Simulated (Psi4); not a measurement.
**CH2F (SMILES [CH2]F) at UBCCD(T)/6-31G(d,p) (density fitting, Cartesian functions)**

What is the vertical ionisation energy of CH2F at UBCCD(T)/6-31G** (density fitting, Cartesian functions)? 

The calculation is run with Psi4 1.11.

3 further runs of the same task are left out: 1 that didn't finish, 2 set aside as unsound or not needed.

### 1 Starting point

CH2F has 4 atoms, charge 0, and is taken as a doublet. SMILES: `[CH2]F`. The shape is that of a PBE0-D4/def2-TZVP optimisation.

Bond lengths: C1–F2 1.331 Å, C1–H3 1.082 Å, C1–H4 1.082 Å. Angles: F2–C1–H3 115.1°, F2–C1–H4 115.1°, H3–C1–H4 124.6°.

### 2 A single-point energy at UBCCD(T)/6-31G(d,p) (density fitting, Cartesian functions)

Contents of input.in:

```
memory 1.6 GB

molecule geom {
  0 2
  C     -0.030100    -0.057600    -0.131100
  F      0.950000     0.694000     0.364600
  H     -0.946900     0.472300    -0.352500
  H      0.027000    -1.108700     0.119000
  no_reorient
  no_com
}

set globals {
  reference uhf
  scf_type df
  freeze_core true
}

result, w = energy('bccd(t)/6-31G**', return_wfn=True)
print_variables()
```

The run is started by

```bash
$ psi4 -n 1 input.in input.out
```

input.out:

```text
[...]
  Running in c1 symmetry.
[...]
  Nuclear repulsion =   32.286144638994458
[...]
  Multiplicity = 2
[...]
  Nalpha       = 9
  Nbeta        = 8
[...]
    Number of basis functions: 40
[...]
   @DF-UHF iter   1:  -138.38166170317078   -6.29430e-01   5.20820e-03 ADIIS/DIIS
[...]
   @DF-UHF iter  13:  -138.40539553012812   -2.44427e-12   7.45308e-09 DIIS
[...]
   @S^2 Observed:                7.603541676E-01
[...]
    Orbital Energies [Eh]
    ---------------------
    Alpha Occupied:
       1A    -26.302443     2A    -11.316271     3A     -1.619660
       4A     -0.950471     5A     -0.723635     6A     -0.710014
       7A     -0.688784     8A     -0.549450     9A     -0.382239
    Alpha Virtual:
      10A      0.252074    11A      0.322143    12A      0.330855
      13A      0.698468    14A      0.777138    15A      0.813224
      16A      0.832021    17A      1.106196    18A      1.123440
      19A      1.364058    20A      1.506399    21A      1.580051
      22A      1.693610    23A      1.748902    24A      1.939870
      25A      2.060926    26A      2.089667    27A      2.170451
[...]
  @DF-UHF Final Energy:  -138.40539553012812
   => Energetics <=
    Nuclear Repulsion Energy =             32.2861446389944575
    One-Electron Energy =                -255.5017373607154241
    Two-Electron Energy =                  84.8101971915928345
    Total Energy =                       -138.4053955301281178
  UHF NO Occupations:
  HONO-2 :    7  A 1.9991013
  HONO-1 :    8  A 1.9966139
[...]
 Multipole Moments:
 ------------------------------------------------------------------------------------
     Multipole            Electronic (a.u.)      Nuclear  (a.u.)        Total (a.u.)
 ------------------------------------------------------------------------------------
 L = 1.  Multiply by 2.5417464519 to convert [e a0] to [Debye]
 Dipole X            :        -14.6023227           14.0775148           -0.5248080
 Dipole Y            :        -10.3073716            9.9475183           -0.3598533
 Dipole Z            :         -4.3959047            4.2732377           -0.1226670
 Magnitude           :                                                    0.6480471
[...]
      * MP2 total energy                      = -138.694878984935997
[...]
      * CCSD total energy                     = -138.712962843351562
[...]
      * CCSD total energy                     = -138.712055975961874
[...]
      * MP2 total energy                      = -138.703266594472325
[...]
      * CCSD total energy                     = -138.712052887983560
[...]
      * CCSD(T) total energy                     = -138.719286479187559
[...]
```

Wall time 20 s (1 thread of Intel Xeon Platinum 8488C (Sapphire Rapids), shared host); peak memory 0.21 GiB.

### 3 The singlet cation, same level

Contents of ch2f.inp:

```
memory 1.6 GB

molecule {
  1 1
  C
  F 1 R2
  H 1 R3 2 A3
  H 1 R4 3 A4 2 D4

  R2 = 1.330871
  R3 = 1.08182
  A3 = 115.06856
  R4 = 1.081953
  A4 = 124.60302
  D4 = 152.99713
  no_reorient
  no_com
}

set reference uhf
set scf_type df
set freeze_core true

e_tot, wfn = energy('bccd(t)/6-31G**', return_wfn=True)
```

The run is started by

```bash
$ psi4 -n 1 ch2f.inp ch2f.out
```

ch2f.out:

```text
[...]
  Running in c1 symmetry.
[...]
  Nuclear repulsion =   32.286139159033532
[...]
  Multiplicity = 1
[...]
  Nalpha       = 8
  Nbeta        = 8
[...]
    Number of basis functions: 40
[...]
   @DF-UHF iter   1:  -138.00351369061164   -2.51282e-01   9.05835e-03 ADIIS/DIIS
[...]
   @DF-UHF iter  11:  -138.07562773463192   -1.02318e-12   6.99593e-09 DIIS
[...]
   @S^2 Observed:               -2.131628207E-14
[...]
    Orbital Energies [Eh]
    ---------------------
    Alpha Occupied:
       1A    -26.688699     2A    -11.781918     3A     -1.978460
       4A     -1.289506     5A     -1.091501     6A     -1.057317
       7A     -1.002723     8A     -0.917522
    Alpha Virtual:
       9A     -0.280333    10A     -0.027120    11A     -0.000514
      12A      0.040076    13A      0.411322    14A      0.419992
      15A      0.481223    16A      0.498568    17A      0.757226
      18A      0.789689    19A      1.068376    20A      1.184924
      21A      1.232281    22A      1.364137    23A      1.409476
      24A      1.604183    25A      1.716046    26A      1.735522
[...]
  @DF-UHF Final Energy:  -138.07562773463192
   => Energetics <=
    Nuclear Repulsion Energy =             32.2861391590335316
    One-Electron Energy =                -249.1082408505458829
    Two-Electron Energy =                  78.7464739568804220
    Total Energy =                       -138.0756277346319507
  UHF NO Occupations:
  HONO-2 :    6  A 2.0000000
  HONO-1 :    7  A 2.0000000
[...]
 Multipole Moments:
 ------------------------------------------------------------------------------------
     Multipole            Electronic (a.u.)      Nuclear  (a.u.)        Total (a.u.)
 ------------------------------------------------------------------------------------
 L = 1.  Multiply by 2.5417464519 to convert [e a0] to [Debye]
 Dipole X            :          0.2961877           -0.3675636           -0.0713758
 Dipole Y            :         -0.0638879            0.0792375            0.0153496
 Dipole Z            :          0.9508646           -2.8023245           -1.8514599
 Magnitude           :                                                    1.8528988
[...]
      * MP2 total energy                      = -138.367319111193353
[...]
      * CCSD total energy                     = -138.383196648524745
[...]
      * CCSD total energy                     = -138.381034509152926
[...]
      * MP2 total energy                      = -138.385985717718427
[...]
      * CCSD total energy                     = -138.381040765146736
[...]
      * CCSD(T) total energy                     = -138.392181387925490
[...]
```

It took 23 s on 1 thread of Intel Xeon Platinum 8488C (Sapphire Rapids), shared host; peak memory 0.2 GiB.

### 4 Summary of results

At UBCCD(T)/6-31G** (density fitting, Cartesian functions), 2 core orbitals frozen:

```
                                                                quantity          value
                                              doublet CH2F: total energy  -138.71929 Eh
doublet CH2F: HOMO energy (Hartree–Fock orbitals) (highest over α and β)      -10.40 eV
 doublet CH2F: LUMO energy (Hartree–Fock orbitals) (lowest over α and β)        4.41 eV
               doublet CH2F: correlation energy (2 core orbitals frozen)     -313.9 mEh
                         doublet CH2F: ⟨S²⟩ of the reference determinant          0.760
                                            singlet cation: total energy  -138.39218 Eh
                     singlet cation: HOMO energy (Hartree–Fock orbitals)      -24.97 eV
                     singlet cation: LUMO energy (Hartree–Fock orbitals)       -7.63 eV
                   singlet cation: HOMO–LUMO gap (Hartree–Fock orbitals)       17.34 eV
             singlet cation: correlation energy (2 core orbitals frozen)     -316.6 mEh
                      vertical ionisation energy (to the singlet cation)       8.901 eV
```

In words: The vertical ionisation energy comes to 8.90 eV (859 kJ/mol). 
